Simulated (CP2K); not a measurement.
**UPBE0/TZV2P-MOLOPT-PBE0-GTH (core potential) run of CH3BCl (SMILES C[B]Cl)**

Aim: the vertical doublet–quartet gap of CH3BCl at UPBE0/TZV2P-MOLOPT-PBE0-GTH (core potential), from 2 runs. 

The results are computed with CP2K 2026.2.

1 further run of the same task is left out (set aside as unsound or not needed).

### Step 1. The molecule

The species is CH3BCl (6 atoms), meant as a doublet with charge 0. As SMILES, `C[B]Cl`. The shape is that of a PBE0-D4/def2-TZVP optimisation.

Bond lengths: C1–B2 1.544 Å, B2–Cl3 1.727 Å, C1–H4 1.099 Å, C1–H5 1.095 Å, C1–H6 1.091 Å. Angles: C1–B2–Cl3 126.1°, B2–C1–H4 106.5°, B2–C1–H5 113.2°, B2–C1–H6 113.0°, H4–C1–H5 107.2°, H4–C1–H6 106.6°, H5–C1–H6 109.9°.

### Step 2. A single-point energy at UPBE0/TZV2P-MOLOPT-PBE0-GTH (core potential)

mol.inp

```
&FORCE_EVAL
 METHOD Quickstep
 &DFT
  BASIS_SET_FILE_NAME BASIS_MOLOPT_UZH
  BASIS_SET_FILE_NAME BASIS_ADMM_UZH
  POTENTIAL_FILE_NAME POTENTIAL_UZH
  MULTIPLICITY 2
  LSD T
  &QS
   METHOD GPW
   EPS_DEFAULT 1.0E-10
  &END
  &MGRID
   CUTOFF 400
   REL_CUTOFF 50
   NGRIDS 4
  &END
  &POISSON
   PERIODIC NONE
   POISSON_SOLVER MULTIPOLE
  &END
  &SCF
   SCF_GUESS ATOMIC
   EPS_SCF 1.0E-06
   MAX_SCF 150
   ADDED_MOS 3
   &DIAGONALIZATION
    ALGORITHM STANDARD
   &END
   &MIXING
    METHOD DIRECT_P_MIXING
    ALPHA 0.4
   &END
  &END
  &XC
   &XC_FUNCTIONAL
    &PBE
     SCALE_X 0.75
     SCALE_C 1.0
    &END
   &END
   &HF
    FRACTION 0.25
    &SCREENING
     EPS_SCHWARZ 1.0E-09
    &END
    &MEMORY
     MAX_MEMORY 1050
    &END
   &END
  &END
  &AUXILIARY_DENSITY_MATRIX_METHOD
   ADMM_TYPE ADMMS
   EXCH_CORRECTION_FUNC PBEX
  &END
  &PRINT
   &MOMENTS
    PERIODIC F
    REFERENCE COM
    MAX_MOMENT 1
   &END
   &MO ON
    ENERGIES T
    OCCUPATION_NUMBERS T
    NDIGITS 6
    &EACH
     QS_SCF 0
    &END
    ADD_LAST NUMERIC
   &END
   &HIRSHFELD OFF
   &END
  &END
 &END
 &SUBSYS
  &CELL
   ABC 9.5 9.4 9.6
   PERIODIC NONE
  &END
  &COORD
   C     -0.289900     0.325200    -0.312400
   B      0.195300    -1.059500     0.167700
   Cl     1.467800    -1.355700     1.297800
   H     -1.073500     0.641700     0.390700
   H      0.494200     1.088800    -0.289700
   H     -0.752000     0.295400    -1.300400
  &END
  &TOPOLOGY
   &CENTER_COORDINATES
   &END
  &END
  &KIND C
   BASIS_SET ORB TZV2P-MOLOPT-PBE0-GTH-q4
   BASIS_SET AUX_FIT admm-tzp-q4
   POTENTIAL GTH-PBE0-q4
  &END
  &KIND B
   BASIS_SET ORB TZV2P-MOLOPT-PBE0-GTH-q3
   BASIS_SET AUX_FIT admm-tzp-q3
   POTENTIAL GTH-PBE0-q3
  &END
  &KIND Cl
   BASIS_SET ORB TZV2P-MOLOPT-PBE0-GTH-q7
   BASIS_SET AUX_FIT admm-tzp-q7
   POTENTIAL GTH-PBE0-q7
  &END
  &KIND H
   BASIS_SET ORB TZV2P-MOLOPT-PBE0-GTH-q1
   BASIS_SET AUX_FIT admm-tzp-q1
   POTENTIAL GTH-PBE0-q1
  &END
 &END
&END
&GLOBAL
 PROJECT_NAME mol
 RUN_TYPE ENERGY
 PRINT_LEVEL MEDIUM
&END
```

Launch:

```bash
$ OMP_NUM_THREADS=1 cp2k.psmp -i mol.inp -o mol.out
```

Output:

```text
CP2K| version string:                                       CP2K version 2026.2
[...]
 GLOBAL| Method name                                                        CP2K
[...]
 GLOBAL| Run type                                                         ENERGY
[...]
 DFT| Spin unrestricted (spin-polarized) Kohn-Sham calculation               UKS
 DFT| Multiplicity                                                             2
[...]
 DFT| Charge                                                                   0
[...]
 FUNCTIONAL| PBE:
 QS| Method:                                                                 GPW
[...]
 QS| Density cutoff [a.u.]:                                                200.0
[...]
 QS| Relative density cutoff [a.u.]:                                        25.0
[...]
                             - Atoms:                                          6
[...]
                             - Spherical basis functions:                    129
[...]
 Number of electrons:                                                          9
[...]
     1 P_Mix/Diag. 0.40E+00    5.4     1.37271936       -23.7166410616 -2.37E+01
[...]
    19 DIIS/Diag.  0.44E-06    4.5     0.00000042       -25.2615449149 -5.01E-12
  *** SCF run converged in    19 steps ***
[...]
  Overlap energy of the core charge distribution:               0.00000114082387
  Self energy of the core charge distribution:                -57.28988992945150
  Core Hamiltonian energy:                                     15.32818784353655
  Hartree energy:                                              23.46483595826558
  Exchange-correlation energy:                                 -5.21007551985789
  Hartree-Fock Exchange energy:                                -1.55460440821317
  Total energy:                                               -25.26154491489657
[...]
  Ideal and single determinant S**2 :                    0.750000       0.753009
[...]
                     Mulliken Population Analysis
 #  Atom  Element  Kind  Atomic population (alpha,beta) Net charge  Spin moment
       1     C        1         2.111686     2.106089    -0.217775     0.005597
       2     B        2         1.865805     0.948039     0.186155     0.917766
       3     Cl       3         3.629524     3.577881    -0.207406     0.051643
       4     H        4         0.456235     0.458373     0.085392    -0.002137
       5     H        4         0.474989     0.449411     0.075600     0.025579
       6     H        4         0.461759     0.460207     0.078034     0.001552
 # Total charge and spin        9.000000     8.000000    -0.000000     1.000000
[...]
  Dipole moment [Debye]
    X= -0.4615731E+00 Y=  0.1326585E+01 Z= -0.3769206E+00  Total=      1.4542856
 ENERGY| Total FORCE_EVAL ( QS ) energy [hartree]            -25.261544914896568
[...]
```

Wall time 88 s (1 thread of Intel Xeon 6975P-C (Granite Rapids), shared host); peak memory 1.2 GiB.

### Step 3. The quartet, same level

mol.inp

```
&GLOBAL
 PROJECT mol
 RUN_TYPE ENERGY
 PRINT_LEVEL MEDIUM
&END GLOBAL
&FORCE_EVAL
 METHOD QS
 &DFT
  BASIS_SET_FILE_NAME BASIS_MOLOPT_UZH
  BASIS_SET_FILE_NAME BASIS_ADMM_UZH
  POTENTIAL_FILE_NAME POTENTIAL_UZH
  MULTIPLICITY 4
  LSD T
  ! Quickstep
  &QS
   METHOD GPW
   EPS_DEFAULT 1.0E-10
  &END QS
  ! real-space grids
  &MGRID
   CUTOFF 400
   REL_CUTOFF 50
   NGRIDS 4
  &END MGRID
  &POISSON
   PERIODIC NONE
   POISSON_SOLVER MULTIPOLE
  &END POISSON
  &SCF
   SCF_GUESS ATOMIC
   EPS_SCF 1.0E-06
   MAX_SCF 50
   &OT
    MINIMIZER DIIS
    PRECONDITIONER FULL_ALL
   &END OT
   &OUTER_SCF
    EPS_SCF 1.0E-06
    MAX_SCF 10
   &END OUTER_SCF
  &END SCF
  ! functional
  &XC
   &XC_FUNCTIONAL
    &PBE
     SCALE_X 0.75
     SCALE_C 1.0
    &END PBE
   &END XC_FUNCTIONAL
   &HF
    FRACTION 0.25
    &SCREENING
     EPS_SCHWARZ 1.0E-09
    &END SCREENING
    &MEMORY
     MAX_MEMORY 1050
    &END MEMORY
   &END HF
  &END XC
  &AUXILIARY_DENSITY_MATRIX_METHOD
   ADMM_TYPE ADMMS
   EXCH_CORRECTION_FUNC PBEX
  &END AUXILIARY_DENSITY_MATRIX_METHOD
  ! extra output
  &PRINT
   &MOMENTS
    PERIODIC F
    REFERENCE COM
    MAX_MOMENT 1
   &END MOMENTS
   &MO_CUBES
    NLUMO 1
    NHOMO -1
    WRITE_CUBE F
   &END MO_CUBES
   &HIRSHFELD OFF
   &END HIRSHFELD
  &END PRINT
 &END DFT
 &SUBSYS
  &CELL
   ABC 9.5 9.4 9.6
   PERIODIC NONE
  &END CELL
  &COORD
   C     -0.289900     0.325200    -0.312400
   B      0.195300    -1.059500     0.167700
   Cl     1.467800    -1.355700     1.297800
   H     -1.073500     0.641700     0.390700
   H      0.494200     1.088800    -0.289700
   H     -0.752000     0.295400    -1.300400
  &END COORD
  &TOPOLOGY
   &CENTER_COORDINATES
   &END CENTER_COORDINATES
  &END TOPOLOGY
  &KIND C
   BASIS_SET ORB TZV2P-MOLOPT-PBE0-GTH-q4
   BASIS_SET AUX_FIT admm-tzp-q4
   POTENTIAL GTH-PBE0-q4
  &END KIND
  &KIND B
   BASIS_SET ORB TZV2P-MOLOPT-PBE0-GTH-q3
   BASIS_SET AUX_FIT admm-tzp-q3
   POTENTIAL GTH-PBE0-q3
  &END KIND
  &KIND Cl
   BASIS_SET ORB TZV2P-MOLOPT-PBE0-GTH-q7
   BASIS_SET AUX_FIT admm-tzp-q7
   POTENTIAL GTH-PBE0-q7
  &END KIND
  &KIND H
   BASIS_SET ORB TZV2P-MOLOPT-PBE0-GTH-q1
   BASIS_SET AUX_FIT admm-tzp-q1
   POTENTIAL GTH-PBE0-q1
  &END KIND
 &END SUBSYS
&END FORCE_EVAL
```

Launch:

```bash
$ OMP_NUM_THREADS=1 cp2k.psmp -i mol.inp > mol.out 2>&1
```

Output:

```text
CP2K| version string:                                       CP2K version 2026.2
[...]
 GLOBAL| Method name                                                        CP2K
[...]
 GLOBAL| Run type                                                         ENERGY
[...]
 DFT| Spin unrestricted (spin-polarized) Kohn-Sham calculation               UKS
 DFT| Multiplicity                                                             4
[...]
 DFT| Charge                                                                   0
[...]
 FUNCTIONAL| PBE:
 QS| Method:                                                                 GPW
[...]
 QS| Density cutoff [a.u.]:                                                200.0
[...]
 QS| Relative density cutoff [a.u.]:                                        25.0
[...]
                             - Atoms:                                          6
[...]
                             - Spherical basis functions:                    129
[...]
 Number of electrons:                                                         10
[...]
     1 OT DIIS     0.15E+00    5.5     0.06295630       -23.6516674033 -2.37E+01
[...]
    34 OT DIIS     0.15E+00    4.5     0.00000098       -25.0433273341 -2.89E-09
  *** SCF run converged in    34 steps ***
[...]
  Overlap energy of the core charge distribution:               0.00000114082387
  Self energy of the core charge distribution:                -57.28988992945150
  Core Hamiltonian energy:                                     15.48586063712762
  Hartree energy:                                              23.50937701688138
  Exchange-correlation energy:                                 -5.19774518849557
  Hartree-Fock Exchange energy:                                -1.55093101097548
  Total energy:                                               -25.04332733408968
[...]
                     Mulliken Population Analysis
 #  Atom  Element  Kind  Atomic population (alpha,beta) Net charge  Spin moment
       1     C        1         2.186195     1.955596    -0.141791     0.230598
       2     B        2         2.561528     0.635525    -0.197053     1.926002
       3     Cl       3         3.822756     3.111961     0.065284     0.710795
       4     H        4         0.482826     0.426965     0.090208     0.055861
       5     H        4         0.477089     0.447447     0.075464     0.029641
       6     H        4         0.469607     0.422505     0.107888     0.047102
 # Total charge and spin       10.000000     7.000000     0.000000     3.000000
[...]
  Dipole moment [Debye]
    X=  0.5836726E+00 Y=  0.1674131E+01 Z=  0.6112416E+00  Total=      1.8753676
[...]
 WARNING : did not converge in ot_eigensolver
 number of iterations          299  exceeded maximum
 current gradient / target gradient   1.4268380025032619E-003  /    1.0000000000000001E-005
[...]
 HOMO - LUMO gap [eV] :    2.768932
 ENERGY| Total FORCE_EVAL ( QS ) energy [hartree]            -25.043327334089682
[...]
```

Run time: 2.6 min. Hardware: 1 thread of Intel Xeon 6975P-C (Granite Rapids), shared host; peak memory 1.2 GiB.

### Step 4. What came out

At UPBE0/TZV2P-MOLOPT-PBE0-GTH (core potential):

```
                                        quantity         value
                           doublet: total energy  -25.26154 Eh
                          doublet: dipole moment        1.45 D
     doublet: HOMO energy (highest over α and β)      -5.70 eV
      doublet: LUMO energy (lowest over α and β)      -1.36 eV
                                   doublet: ⟨S²⟩         0.753
                           quartet: total energy  -25.04333 Eh
                          quartet: dipole moment        1.88 D
     quartet: HOMO energy (highest over α and β)      -3.62 eV
                                   quartet: ⟨S²⟩         3.758
vertical energy of the quartet above the doublet      5.938 eV
```

In words: At this shape the quartet lies 5.94 eV (573 kJ/mol) above the doublet.
